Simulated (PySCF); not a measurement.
## Löwdin shares of the frontier orbitals

C₄H₁₁N.
Structure used (GFN2-xTB), in Å, numbered top down from 1:
```
atom  x, y, z in Å
C1     2.224    0.125   -0.019
C2     0.786    0.132    0.486
C3    -0.174   -0.482   -0.531
C4    -1.623   -0.548   -0.024
N5    -2.274    0.731    0.193
H6     2.307    0.694   -0.943
H7     2.554   -0.893   -0.215
H8     2.890    0.568    0.718
H9     0.491    1.163    0.698
H10    0.725   -0.431    1.421
H11    0.156   -1.496   -0.767
H12   -0.144    0.100   -1.456
H13   -2.230   -1.098   -0.750
H14   -1.653   -1.095    0.923
H15   -1.790    1.256    0.913
H16   -2.252    1.282   -0.659
```

Theory: TDDFT CAM-B3LYP/def2-SVPD, vertical, gas phase, core orbitals frozen in the response in PySCF.

Kohn–Sham orbitals with the atoms that hold most of them (Löwdin shares over 4%, at most four atoms; ? is withheld):

| orbital | ε (eV) | atoms |
| --- | --- | --- |
| HOMO-3 | -11.21 | C1 25%, C2 24%, C4 12%, C3 10% |
| HOMO-2 | -10.77 | C2 24%, C3 17%, H10 11%, C1 10% |
| HOMO-1 | -10.57 | C2 21%, C3 21%, C4 13%, C1 9% |
| HOMO | -8.22 | ? |
| LUMO | ? | ? |
| LUMO+1 | 1.87 | C1 21%, C4 11%, H8 10%, H7 8% |
| LUMO+2 | 1.99 | H11 13%, H9 12%, H15 10%, C3 10% |

Question: Give the leading atoms of the LUMO.

Answer: C1 (bonded to C and 3 H) 15%; C2 (bonded to 2 C and 2 H) 13%; C3 (bonded to 2 C and 2 H) 10%; C4 (bonded to C, N and 2 H) 9%.

Question: Give the leading atoms of the HOMO.

Answer: N5 (bonded to C and 2 H) 60%; C4 (bonded to C, N and 2 H) 12%; C3 (bonded to 2 C and 2 H) 10%; H15 (bonded to N) 6%. By element: nitrogen 60%, carbon 21% or more, hydrogen 6% or more.

Question: What is the LUMO energy, and the HOMO–LUMO gap?

Answer: ε(LUMO) = 1.40 eV; the gap is 9.62 eV (0.3535 hartree).

Question: The HOMO–LUMO gap is 9.62 eV. Where does the response calculation put the lowest singlet, and from which orbitals?

Answer: S1 is at 6.34 eV (f = 0.028), 3.28 eV below the gap, made of HOMO→LUMO (59%), HOMO→LUMO+1 (30%). Without the coupling terms of the response equations the lowest excitation would equal the gap.

Next come S2 at 7.29 eV (f 0.023), HOMO→LUMO+2 (84%); S3 at 7.47 eV (f 0.019), HOMO→LUMO+3 (84%); S4 at 7.74 eV (f 0.010), HOMO→LUMO+1 (45%), HOMO→LUMO (36%), HOMO→LUMO+4 (12%); S5 at 8.67 eV (f 0.0082), HOMO→LUMO+5 (53%), HOMO→LUMO+6 (14%), HOMO→LUMO+4 (10%).

One conformer stands for the species.

Run time: the TDDFT CAM-B3LYP/def2-SVPD run behind this (16 atoms in its input) took 23 s of wall time on one thread (processor not recorded).
